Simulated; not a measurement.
Run this with the program, Python API and show what comes out.

`run_conformers.py`
```python
import dft as az
from rdkit import Chem
from rdkit.Chem import AllChem


def main() -> None:
    rd = Chem.AddHs(Chem.MolFromSmiles("C=C([O-])CC"))
    ids = list(AllChem.EmbedMultipleConfs(rd, numConfs=20, randomSeed=530, pruneRmsThresh=0.4))
    field = [energy for _, energy in AllChem.MMFFOptimizeMoleculeConfs(rd)]
    distinct = {round(e, 2): i for i, e in zip(ids, field)}
    chosen = sorted(distinct.items())[:4]
    found = []
    for force_field, index in chosen:
        c4h7o = az.Crystal.molecule()
        for atom, xyz in zip(rd.GetAtoms(), rd.GetConformer(index).GetPositions()):
            c4h7o = c4h7o.atom(atom.GetSymbol(), xyz.round(5).tolist())
        model = c4h7o.calculation().basis(gaussian="cc-pVDZ").functional("r2SCAN").charge(-1)
        found.append(model.run().report["free_energy_ev"])
    print("conformer   MMFF (kcal/mol)   this level (eV)")
    for (force_field, index), e in zip(chosen, found):
        print(f"{index:9d} {force_field - chosen[0][0]:17.2f} {(e - min(found)):17.3f}")


if __name__ == "__main__":
    main()
```

Output of `python run_conformers.py`:
```text
conformer   MMFF (kcal/mol)   this level (eV)
        2              0.00             0.000
        0              1.08             0.023
```

Reading the output:
- The conformers keep their force-field geometries.
- Anions want diffuse functions, which this basis lacks.
- It ran for 13 s on 1 thread of Arm Neoverse V1, with other jobs on the host, peak memory 0.28 GiB.
